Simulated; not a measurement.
Input:

Input:
```yaml
crystal:
  periodic: [false, false, false]
  atoms:
    - {symbol: N, position_ang: [-0.00000000, -0.00000000, -0.56338698]}
    - {symbol: O, position_ang: [0.00000000, 0.00000000, 0.49296360]}
basis:
  gaussian:
    orbitals: def2-TZVPD
hamiltonian:
  xc: {name: B2PLYP}
total_charge: 1
magnetization: {spin_polarized: false}
correlation: {electrons: outside_noble_gas}
```

Question: Which total energy does the run end on?

Answer: -129.52323 Eh (B2PLYP/def2-TZVPD). The basis has 77 functions.
